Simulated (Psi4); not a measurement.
**CH4AlCl (SMILES [CH3][AlH][Cl]) at BLYP/aug-cc-pVDZ**

What is the vertical electron affinity of CH4AlCl at BLYP/aug-cc-pVDZ? The job is set up through a Python script.

Program for the calculation: Psi4 1.11.

1 further run of the same task is left out (set aside as unsound or not needed).

### 1 The structure to begin with

The species is CH4AlCl (7 atoms), meant as a singlet with charge 0. SMILES: `[CH3][AlH][Cl]`. Geometry: relaxed at PBE0-D4/def2-TZVP.

Bond lengths: C1–Al2 1.938 Å, Al2–Cl3 2.105 Å, C1–H4 1.095 Å, C1–H5 1.091 Å, C1–H6 1.095 Å, Al2–H7 1.579 Å. Angles: C1–Al2–Cl3 119.4°, C1–Al2–H7 124.6°, Cl3–Al2–H7 116.1°, Al2–C1–H4 110.5°, Al2–C1–H5 112.6°, Al2–C1–H6 110.6°, H4–C1–H5 108.2°, H4–C1–H6 106.4°, H5–C1–H6 108.2°.

### 2 Energy and gradient at BLYP/aug-cc-pVDZ

The input, ch4alcl.xyz:

```xyz
7
CH4AlCl
C     -0.712200     0.523000    -0.285500
Al     0.857100    -0.506700     0.197600
Cl     0.695700    -2.008100     1.663900
H     -0.538800     1.590300    -0.112400
H     -1.598400     0.225700     0.277700
H     -0.932100     0.413800    -1.352500
H      2.289900    -0.306000    -0.434600
```

The input, ch4alcl.py:

```python
import psi4

psi4.set_memory('1600 MB')
psi4.set_num_threads(1)
psi4.set_output_file('run.log', False)

with open('ch4alcl.xyz') as f:
    atoms = ''.join(f.readlines()[2:])
mol = psi4.geometry('0 1\n' + atoms + 'symmetry c1')

psi4.set_options({
    'basis': 'aug-cc-pVDZ',
    'puream': True,
    'e_convergence': 1e-09,
    'd_convergence': 1e-08,
    'scf_type': 'pk',
    'dft_radial_points': 99,
    'dft_spherical_points': 590,
})

e_tot, wfn = psi4.gradient('BLYP', molecule=mol, return_wfn=True)
psi4.oeprop(wfn, 'DIPOLE', 'LOWDIN_CHARGES', 'MULLIKEN_CHARGES', title='BLYP')
print('gradient / Eh bohr^-1')
print(e_tot.np.round(6))
print(f'energy = {wfn.energy():.10f} Eh')
```

On the command line:

```
python ch4alcl.py
```

run.log:

```text
[...]
  Running in c1 symmetry.
[...]
  Nuclear repulsion =  125.578319224039163
[...]
  Multiplicity = 1
[...]
  Nalpha       = 20
  Nbeta        = 20
[...]
    Number of basis functions: 113
[...]
   @RKS iter   1:  -742.64550604988494   -3.26540e-02   8.78302e-03 DIIS/ADIIS
[...]
   @RKS iter  12:  -743.17963420888111   -7.61702e-12   6.14974e-09 DIIS
[...]
  @RKS Final Energy:  -743.17963420888111
   => Energetics <=
    Nuclear Repulsion Energy =            125.5783192240391628
    One-Electron Energy =               -1276.1107915962013521
    Two-Electron Energy =                 461.1533928923530539
    DFT Exchange-Correlation Energy =     -53.8005547290720543
    Empirical Dispersion Energy =           0.0000000000000000
    VV10 Nonlocal Energy =                  0.0000000000000000
    Total Energy =                       -743.1796342088811116
[...]
  -Total Gradient:
     Atom            X                  Y                   Z
    ------   -----------------  -----------------  -----------------
       1       -0.000430941880     0.000638127948    -0.000619099562
       2       -0.005953428594    -0.007545816582     0.008965709150
       3        0.001058108340     0.012847761654    -0.012433971008
       4       -0.001223135331    -0.008836797275    -0.001282053356
       5        0.007619478709     0.002276432394    -0.004554185380
       6        0.001944770688     0.000747572097     0.008849223274
       7       -0.003017480255    -0.000117917581     0.001066435577
[...]
 Multipole Moments:
 ------------------------------------------------------------------------------------
     Multipole            Electronic (a.u.)      Nuclear  (a.u.)        Total (a.u.)
 ------------------------------------------------------------------------------------
 L = 1.  Multiply by 2.5417464519 to convert [e a0] to [Debye]
 Dipole X            :          2.8721112           -3.0946823           -0.2225711
 Dipole Y            :         -5.4273547            5.9623888            0.5350341
 Dipole Z            :          4.2199905           -4.6563575           -0.4363670
 Magnitude           :                                                    0.7254072
[...]
  Mulliken Charges: (a.u.)
   Center  Symbol    Alpha    Beta     Spin     Total
       1     C     2.50933  2.50933  0.00000  0.98134
       2    AL     6.38630  6.38630  0.00000  0.22741
       3    CL     8.64513  8.64513  0.00000 -0.29026
       4     H     0.68371  0.68371  0.00000 -0.36742
       5     H     0.69942  0.69942  0.00000 -0.39884
       6     H     0.68384  0.68384  0.00000 -0.36768
       7     H     0.39227  0.39227  0.00000  0.21545
   Total alpha = 20.00000, Total beta = 20.00000, Total charge = -0.00000
  Lowdin Charges: (a.u.)
[...]
```

On the terminal:

```text
gradient / Eh bohr^-1
[[-0.000431  0.000638 -0.000619]
 [-0.005953 -0.007546  0.008966]
 [ 0.001058  0.012848 -0.012434]
 [-0.001223 -0.008837 -0.001282]
 [ 0.007619  0.002276 -0.004554]
 [ 0.001945  0.000748  0.008849]
 [-0.003017 -0.000118  0.001066]]
energy = -743.1796342089 Eh
```

Run time: 41 s. Hardware: 1 thread of Intel Xeon 6975P-C (Granite Rapids), shared host; peak memory 0.72 GiB.

### 3 The doublet anion, same level

ch4alcl.xyz is that of step 2.

The input, calc.py:

```python
import psi4

psi4.set_memory('1600 MB')
psi4.set_num_threads(1)
psi4.set_output_file('psi4.out', False)

with open('ch4alcl.xyz') as f:
    atoms = ''.join(f.readlines()[2:])
molecule = psi4.geometry('-1 2\n' + atoms + 'symmetry c1')

psi4.set_options({
    'basis': 'aug-cc-pVDZ',
    'reference': 'uks',
    'puream': True,
    'e_convergence': 1e-09,
    'd_convergence': 1e-08,
    'scf_type': 'pk',
    'dft_radial_points': 99,
    'dft_spherical_points': 590,
    'maxiter': 200,
})

e_tot, wfn = psi4.gradient("blyp", molecule=molecule, return_wfn=True)
psi4.oeprop(wfn, "DIPOLE", "LOWDIN_CHARGES", "MAYER_INDICES", title="BLYP")
print('gradient / Eh bohr^-1')
print(e_tot.np.round(6))
print(f'energy = {wfn.energy():.10f} Eh')
for k, v in sorted(psi4.core.scalar_variables().items()):
    print(f'{k:45s} {v:18.10f}')
```

On the command line:

```
python calc.py
```

psi4.out, cut to the lines that bear on the results:

```text
[...]
  Running in c1 symmetry.
[...]
  Nuclear repulsion =  125.578319224039163
[...]
  Multiplicity = 2
[...]
  Nalpha       = 21
  Nbeta        = 20
[...]
    Number of basis functions: 113
[...]
   @UKS iter   1:  -742.51189262641958    1.00959e-01   9.29785e-03 DIIS/ADIIS
[...]
   @UKS iter  18:  -743.17464545300481   -1.64846e-11   3.66652e-09 DIIS
[...]
   @S^2 Observed:                7.512921506E-01
[...]
  @UKS Final Energy:  -743.17464545300481
   => Energetics <=
    Nuclear Repulsion Energy =            125.5783192240391628
    One-Electron Energy =               -1282.3500828295805150
    Two-Electron Energy =                 467.5248893032208457
    DFT Exchange-Correlation Energy =     -53.9277711506842437
    Empirical Dispersion Energy =           0.0000000000000000
    VV10 Nonlocal Energy =                  0.0000000000000000
    Total Energy =                       -743.1746454530048140
[...]
  -Total Gradient:
     Atom            X                  Y                   Z
    ------   -----------------  -----------------  -----------------
       1        0.005010566074    -0.006183694926     0.004145577986
       2       -0.015664593347    -0.012748617859     0.017016857813
       3        0.003572013998     0.023762689570    -0.023537701748
       4       -0.000032241662    -0.008092383695    -0.002301000945
       5        0.008793301765     0.002355316306    -0.005023492920
       6        0.003098252912     0.001439771320     0.007747079977
       7       -0.004767551598    -0.000516184902     0.001936003633
[...]
 Multipole Moments:
 ------------------------------------------------------------------------------------
     Multipole            Electronic (a.u.)      Nuclear  (a.u.)        Total (a.u.)
 ------------------------------------------------------------------------------------
 L = 1.  Multiply by 2.5417464519 to convert [e a0] to [Debye]
 Dipole X            :          1.8523394           -3.0946823           -1.2423429
 Dipole Y            :         -6.3403021            5.9623888           -0.3779133
 Dipole Z            :          5.4015802           -4.6563575            0.7452226
 Magnitude           :                                                    1.4971944
[...]
```

Standard output:

```text
gradient / Eh bohr^-1
[[ 5.0110e-03 -6.1840e-03  4.1460e-03]
 [-1.5665e-02 -1.2749e-02  1.7017e-02]
 [ 3.5720e-03  2.3763e-02 -2.3538e-02]
 [-3.2000e-05 -8.0920e-03 -2.3010e-03]
 [ 8.7930e-03  2.3550e-03 -5.0230e-03]
 [ 3.0980e-03  1.4400e-03  7.7470e-03]
 [-4.7680e-03 -5.1600e-04  1.9360e-03]]
energy = -743.1746454530 Eh
CURRENT ENERGY                                   -743.1746454530
CURRENT REFERENCE ENERGY                         -743.1746454530
DD SOLVATION ENERGY                                 0.0000000000
DFT FUNCTIONAL TOTAL ENERGY                      -743.1746454530
DFT TOTAL ENERGY                                 -743.1746454530
DFT VV10 ENERGY                                     0.0000000000
DFT XC ENERGY                                     -53.9277711507
GRID ELECTRONS ALPHA                               20.9985699028
GRID ELECTRONS BETA                                19.9999986787
GRID ELECTRONS TOTAL                               40.9985685814
NUCLEAR REPULSION ENERGY                          125.5783192240
ONE-ELECTRON ENERGY                             -1282.3500828296
PCM POLARIZATION ENERGY                             0.0000000000
PE ENERGY                                           0.0000000000
SCF ITERATION ENERGY                             -743.1746454530
SCF ITERATIONS                                     18.0000000000
SCF TOTAL ENERGY                                 -743.1746454530
TWO-ELECTRON ENERGY                               467.5248893032
XC GRID RADIAL POINTS                              99.0000000000
XC GRID SPHERICAL POINTS                          590.0000000000
XC GRID TOTAL POINTS                           393663.0000000000
```

It took 61 s on 1 thread of Intel Xeon 6975P-C (Granite Rapids), shared host; peak memory 0.73 GiB.

### 4 What came out

Level: BLYP/aug-cc-pVDZ.

| quantity | value |
| --- | --- |
| singlet CH4AlCl: total energy | -743.17963 Eh |
| singlet CH4AlCl: dipole moment | 1.84 D |
| singlet CH4AlCl: HOMO energy | -6.83 eV |
| singlet CH4AlCl: LUMO energy | -1.89 eV |
| singlet CH4AlCl: HOMO–LUMO gap | 4.95 eV |
| singlet CH4AlCl: largest force on an atom | 0.921 eV/Å |
| doublet anion: total energy | -743.17465 Eh |
| doublet anion: HOMO energy (highest over α and β) | 1.70 eV |
| doublet anion: LUMO energy (lowest over α and β) | 2.10 eV |
| doublet anion: ⟨S²⟩ | 0.751 |
| doublet anion: largest force on an atom | 1.730 eV/Å |
| vertical electron affinity (to the doublet anion) | -0.136 eV |

In words: The anion lies 0.14 eV (3.1 kcal/mol) above the neutral: the electron isn't bound at this level, and such a value depends on the basis. The largest force (singlet CH4AlCl) is 0.92 eV/Å: the shape isn't a stationary point for this species at this level. Mulliken charges (singlet CH4AlCl) run from -0.40 on H5 to +0.98 on C1; in a basis this large or diffuse they mean little. The HOMO (doublet anion) lies at positive energy, 1.70 eV, as semi-local functionals often give for anions; only total energies tell whether the electron is bound.
